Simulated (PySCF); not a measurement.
# CCSDT/STO-6G run of AlH3F− (SMILES [H][Al-]([H])([H])[F])

What is the energy change on altering one bond length of AlH3F− at CCSDT/STO-6G? The job is set up through a Python script.

The calculation is run with PySCF 2.14.0.

15 further runs of the same task are left out: 3 that didn't finish, 12 set aside as unsound or not needed.

**1. The molecule**

AlH3F− has 5 atoms, charge -1, and is taken as a singlet. SMILES: `[H][Al-]([H])([H])[F]`. The shape comes from GFN2-xTB, which is rough for such elements, and wasn't checked as a minimum.

Bond lengths: Al1–F2 1.696 Å, Al1–H3 1.614 Å, Al1–H4 1.615 Å, Al1–H5 1.614 Å. Angles: F2–Al1–H3 108.1°, F2–Al1–H4 108.2°, F2–Al1–H5 108.2°, H3–Al1–H4 110.7°, H3–Al1–H5 110.8°, H4–Al1–H5 110.8°.

**2. The energy at CCSDT/STO-6G**

The input, geometry.xyz:

```xyz
5

Al    -0.000570     0.000210    -0.037540
F      0.011440    -0.019350     1.657940
H      1.529880     0.011490    -0.550320
H     -0.774560     1.332620    -0.519830
H     -0.766190    -1.324970    -0.550240
```

The input, calc.py:

```python
from pyscf import gto, cc

mol = gto.M(
    atom='geometry.xyz',
    charge=-1,
    spin=0,
    verbose=3,
    max_memory=1860,
    basis='sto-6g',
)

mf = mol.RHF()
mf.conv_tol = 1e-10
mf.kernel()
if not mf.converged:
    mf = mf.newton().run(mf.mo_coeff, mf.mo_occ)

mycc = cc.CCSDT(mf, frozen=6)
mycc.kernel()
etot = mycc.e_tot
print('E(%s) = %.9f' % ('CCSDT', etot))
```

Started as:

```sh
$ OMP_NUM_THREADS=1 python calc.py
```

Standard output:

```text
converged SCF energy = -341.571363305232
_make_eris_incore_RCCSDT

WARN: A large `blksize` is being used, which may cause large memory consumption
      for storing contraction intermediates. If memory is sufficient, consider using
      `pyscf.cc.rccsdt_highm.RCCSDT` instead.

RCCSDT converged
E(RCCSDT) = -341.63404793837   E_corr = -0.06268463313764289
E_corr(same-spin) = -0.00320052513048051
E_corr(oppo-spin) = -0.0594841080071624
E(CCSDT) = -341.634047938
```

It took 1.2 s on 1 thread of Arm Neoverse V1, shared host; peak memory 0.12 GiB.

**3. The distorted shape, same level**

The input, mol.xyz:

```xyz
5

Al    -0.006575     0.009991    -0.885327
F      0.011440    -0.019350     1.657940
H      1.523875     0.021271    -1.398107
H     -0.780565     1.342401    -1.367617
H     -0.772195    -1.315189    -1.398027
```

The input, job.py:

```python
from pyscf import gto, scf, cc

mol = gto.M(
    atom='mol.xyz',
    charge=-1,
    verbose=4,
    max_memory=1860,
    basis='sto-6g',
)

mf = scf.RHF(mol)
mf.conv_tol = 1e-10
mf.kernel()
if not mf.converged:
    mf = mf.newton().run(mf.mo_coeff, mf.mo_occ)

mycc = cc.CCSDT(mf, frozen=6)
mycc.kernel()
e_tot = mycc.e_tot
print('E = %.10f Eh' % e_tot)
```

Started as:

```sh
$ OMP_NUM_THREADS=1 python job.py
```

Standard output:

```text
PySCF version 2.14.0

[INPUT] num. atoms = 5
[INPUT] num. electrons = 26
[INPUT] charge = -1
[INPUT] spin (= nelec alpha-beta = 2S) = 0
[INPUT] symmetry False subgroup None
[INPUT] Mole.unit = angstrom
[INPUT] Symbol           X                Y                Z      unit          X                Y                Z       unit  Magmom
[INPUT]  1 Al    -0.006575000000   0.009991000000  -0.885327000000 AA   -0.012424949269   0.018880253711  -1.673025560683 Bohr   0.0
[INPUT]  2 F      0.011440000000  -0.019350000000   1.657940000000 AA    0.021618466865  -0.036566200510   3.133052530961 Bohr   0.0
[INPUT]  3 H      1.523875000000   0.021271000000  -1.398107000000 AA    2.879706398072   0.040196364396  -2.642039322837 Bohr   0.0
[INPUT]  4 H     -0.780565000000   1.342401000000  -1.367617000000 AA   -1.475054072421   2.536770239342  -2.584421573299 Bohr   0.0
[INPUT]  5 H     -0.772195000000  -1.315189000000  -1.398027000000 AA   -1.459237064759  -2.485347012041  -2.641888144747 Bohr   0.0

nuclear repulsion = 41.9134632257185
number of shells = 11
number of NR pGTOs = 102
number of NR cGTOs = 17
basis = sto-6g
ecp = {}

******** <class 'pyscf.scf.hf.RHF'> ********
method = RHF
initial guess = minao
damping factor = 0
level_shift factor = 0
DIIS = <class 'pyscf.scf.diis.CDIIS'>
diis_start_cycle = 1
diis_space = 8
diis_damp = 0
SCF conv_tol = 1e-10
SCF conv_tol_grad = None
SCF max_cycles = 50
direct_scf = True
direct_scf_tol = 1e-13
Set gradient conv threshold to 1e-05
Initial guess from minao.
init E= -340.61256883608
  HOMO = -0.321739666416294  LUMO = 0.0944737159017615  gap/eV = 11.32574
cycle= 1 E= -341.309943578476  delta_E= -0.697  |g|= 0.223  |ddm|= 1.93
  HOMO = 0.246828071441048  LUMO = 0.52772638010148  gap/eV = 7.64363
cycle= 2 E= -341.385695846145  delta_E= -0.0758  |g|= 0.0585  |ddm|= 0.95
  HOMO = 0.0873002908790222  LUMO = 0.557211024402696  gap/eV = 12.78692
cycle= 3 E= -341.387932344896  delta_E= -0.00224  |g|= 0.0117  |ddm|= 0.128
  HOMO = 0.0774383593482515  LUMO = 0.551047384509828  gap/eV = 12.88756
cycle= 4 E= -341.388028745341  delta_E= -9.64e-05  |g|= 0.00171  |ddm|= 0.0287
  HOMO = 0.0801862256082636  LUMO = 0.550546505176137  gap/eV = 12.79916
cycle= 5 E= -341.38803088153  delta_E= -2.14e-06  |g|= 0.000179  |ddm|= 0.005
  HOMO = 0.0800559894469792  LUMO = 0.550760370260936  gap/eV = 12.80852
cycle= 6 E= -341.388030904611  delta_E= -2.31e-08  |g|= 4.08e-05  |ddm|= 0.000563
  HOMO = 0.0801104355693208  LUMO = 0.550734025281369  gap/eV = 12.80632
cycle= 7 E= -341.388030906135  delta_E= -1.52e-09  |g|= 2.92e-06  |ddm|= 0.000133
  HOMO = 0.0801112205462908  LUMO = 0.550733274321656  gap/eV = 12.80628
cycle= 8 E= -341.388030906141  delta_E= -6.03e-12  |g|= 4.24e-07  |ddm|= 8.41e-06
  HOMO = 0.0801116415917809  LUMO = 0.55073297547457  gap/eV = 12.80626
Extra cycle  E= -341.388030906141  delta_E= -1.14e-13  |g|= 1.33e-07  |ddm|= 1.52e-06
converged SCF energy = -341.388030906141

******** <class 'pyscf.cc.rccsdt.RCCSDT'> ********
RCCSDT nocc = 7, nmo = 11
Allocating only the i<=j<=k part of the T3 amplitude in memory
frozen orbitals 6
max_cycle = 50
conv_tol = 1e-07
conv_tol_normt = 1e-06
diis with the T3 amplitude
diis_space = 6
diis_start_cycle = 0
diis_start_energy_diff = 1e+09
einsum_backend: numpy
_make_eris_incore_RCCSDT
blksize  7    blksize_oovv  4    blksize_oooo  4    blksize_vvvv  1

WARN: A large `blksize` is being used, which may cause large memory consumption
      for storing contraction intermediates. If memory is sufficient, consider using
      `pyscf.cc.rccsdt_highm.RCCSDT` instead.

Approximate memory usage estimate
    T3 memory                42.0 KB
    R3 memory                42.0 KB
    Symmetrized T3 memory    28.0 KB
    ERIs memory               114 KB
    T1-ERIs memory            114 KB
    Intermediates memory      114 KB
    Block workspace          88.0 KB
    T3 einsum buffer         88.0 KB
Total estimated memory        631 KB
Init t2, MP2 energy = -341.447771903971  E_corr(MP2) -0.059740997830
Init E_corr(RCCSDT) = -0.0597409978299972
cycle =  1  E_corr(RCCSDT) = -0.070426575091  dE = -1.068557726145e-02  norm(d tamps) = 9.75283619e-02
cycle =  2  E_corr(RCCSDT) = -0.082929515809  dE = -1.250294071750e-02  norm(d tamps) = 6.08812725e-02
cycle =  3  E_corr(RCCSDT) = -0.084354258054  dE = -1.424742245041e-03  norm(d tamps) = 3.50724152e-02
cycle =  4  E_corr(RCCSDT) = -0.090804331293  dE = -6.450073238775e-03  norm(d tamps) = 2.46054495e-02
cycle =  5  E_corr(RCCSDT) = -0.091323793730  dE = -5.194624371094e-04  norm(d tamps) = 8.54673100e-03
cycle =  6  E_corr(RCCSDT) = -0.091005038605  dE =  3.187551250054e-04  norm(d tamps) = 2.35186718e-03
cycle =  7  E_corr(RCCSDT) = -0.090975992148  dE =  2.904645684698e-05  norm(d tamps) = 1.38339558e-03
cycle =  8  E_corr(RCCSDT) = -0.090989712134  dE = -1.371998613904e-05  norm(d tamps) = 3.59267175e-04
cycle =  9  E_corr(RCCSDT) = -0.090980677372  dE =  9.034762396651e-06  norm(d tamps) = 1.57958847e-04
cycle = 10  E_corr(RCCSDT) = -0.090985812639  dE = -5.135267245299e-06  norm(d tamps) = 1.16072579e-04
cycle = 11  E_corr(RCCSDT) = -0.090987782682  dE = -1.970043264785e-06  norm(d tamps) = 3.27706586e-05
cycle = 12  E_corr(RCCSDT) = -0.090987079528  dE =  7.031539109165e-07  norm(d tamps) = 1.41722587e-05
cycle = 13  E_corr(RCCSDT) = -0.090986984763  dE =  9.476491527605e-08  norm(d tamps) = 8.84103188e-06
cycle = 14  E_corr(RCCSDT) = -0.090986874190  dE =  1.105739073082e-07  norm(d tamps) = 3.74495615e-06
cycle = 15  E_corr(RCCSDT) = -0.090986620254  dE =  2.539356662862e-07  norm(d tamps) = 2.84895178e-06
cycle = 16  E_corr(RCCSDT) = -0.090986571898  dE =  4.835540337589e-08  norm(d tamps) = 6.38724283e-07
RCCSDT converged
E(RCCSDT) = -341.4790174780392   E_corr = -0.09098657189847643
E_corr(same-spin) = -0.00119897408828042
E_corr(oppo-spin) = -0.089787597810196
E = -341.4790174780 Eh
```

Wall time 1.3 s (1 thread of Arm Neoverse V1, shared host); peak memory 0.1 GiB.

**4. Outcome**

Level: CCSDT/STO-6G, 6 core orbitals frozen.

| quantity | value |
| --- | --- |
| first shape: total energy | -341.63405 Eh |
| first shape: HOMO energy (Hartree–Fock orbitals) | -1.14 eV |
| first shape: LUMO energy (Hartree–Fock orbitals) | 22.03 eV |
| first shape: HOMO–LUMO gap (to an unbound level, set by the basis) | 23.17 eV |
| first shape: correlation energy (6 core orbitals frozen) | -62.7 mEh |
| first shape: T1 diagnostic | 0.008 |
| distorted shape: total energy | -341.47902 Eh |
| distorted shape: HOMO energy (Hartree–Fock orbitals) | 2.18 eV |
| distorted shape: LUMO energy (Hartree–Fock orbitals) | 14.99 eV |
| distorted shape: HOMO–LUMO gap (to an unbound level, set by the basis) | 12.81 eV |
| distorted shape: correlation energy (6 core orbitals frozen) | -91.0 mEh |
| distorted shape: T1 diagnostic | 0.040 |
| energy change with the Al1–F2 bond stretched from 1.696 to 2.544 Å | 4.219 eV |

In words: With the Al1–F2 bond stretched from 1.696 to 2.544 Å the energy rises by 4.22 eV (407 kJ/mol). The first shape isn't relaxed at this level, so the change isn't measured from a minimum. The minimal basis adds a large error of its own. Mulliken charges (first shape) of the mean-field density run from -0.51 on F2 to +0.80 on Al1; they depend strongly on the basis. The T1 diagnostic (distorted shape) of 0.040 is above the customary mark for such species, so a single reference may not serve. Mulliken charges (distorted shape) of the mean-field density run from -0.60 on F2 to +0.75 on Al1; they depend strongly on the basis. The HOMO (distorted shape) lies at positive energy, 2.18 eV: the electron is unbound at this level or held by a compact basis; values depend on the basis.
